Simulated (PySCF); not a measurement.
# Dipole moment and polarisability of `CP1CCCC1`

Species: C5H11P.
SMILES with atom numbers: `[CH3:1][P:2]1[CH2:3][CH2:4][CH2:5][CH2:6]1` (hydrogens: H7, H8, H9 on C1; H10, H11 on C3; H12, H13 on C4; H14, H15 on C5; H16, H17 on C6)

Geometry (GFN2-xTB, Å), atoms numbered from 1 in this order:
```xyz
17
C5H11P angstrom
C      2.174   -0.166   -0.210
P      0.908   -0.030    1.140
C     -0.308   -1.301    0.503
C     -1.177   -0.617   -0.546
C     -1.460    0.781   -0.009
C     -0.118    1.370    0.422
H      1.714   -0.215   -1.196
H      2.835    0.697   -0.160
H      2.768   -1.062   -0.041
H     -0.922   -1.625    1.348
H      0.219   -2.175    0.119
H     -0.640   -0.543   -1.494
H     -2.100   -1.173   -0.722
H     -1.943    1.413   -0.757
H     -2.124    0.705    0.855
H     -0.247    2.156    1.168
H      0.415    1.798   -0.429
```

Level: wB97X-D/def2-SVPD (PySCF), static field, nuclei fixed, core orbitals frozen in the response. The polarisability tensor in these axes (au):

```
x   90.49 -1.05  1.76
y   -1.05 81.03  0.40
z    1.76  0.40 75.55
```

Diagonalise the tensor; give its mean and Δα, where Δα² is half the sum of the squared differences of the eigenvalues.

Principal values 75.30, 80.97 and 90.80 au; mean 82.36 au = 12.20 Å³ = 13.58 × 10⁻⁴⁰ C²·m²/J; Δα = 13.58 au (16 % of the mean).

What is the dipole moment, and where does it point?

(-0.61, -0.01, -1.41) D, 1.54 D in size, pointing from the negative to the positive side. Measured along this direction, the outermost atoms are P2 at the negative end and H12 at the positive end.

Refractivity n − 1 of an ideal gas of it at 400 K and 1 atm, from the electronic α?

N = p/kT = 1.8347 × 10¹⁹ cm⁻³, so n − 1 = 2π × N × 12.20 × 10⁻²⁴ cm³ = 1407 × 10⁻⁶ at long wavelengths.

Find the Langevin capture rate constant for NH4+ (18.034 u) meeting this molecule (102.060 u), k = 2.342 × 10⁻⁹ cm³/s × √(α in Å³ / reduced mass in u).

The reduced mass is 15.33 u, so k = 2.09 × 10⁻⁹ cm³/s. The formula leaves out the permanent dipole, which adds to the capture rate.

What depolarisation ratio follows for Rayleigh scattering of linearly polarised light, taking the static tensor?

ρ = 3Δα²/(45ᾱ² + 4Δα²) = 553.3/(305218 + 737.7) = 0.00181.

Isolated species at its GFN2-xTB geometry (one conformer only).

The run behind these numbers computed excited states as well. The run took 43 s (grids of density and orbitals included) on one thread of an Arm Neoverse V1, shared host, and the process peaked at 0.89 GiB of memory.
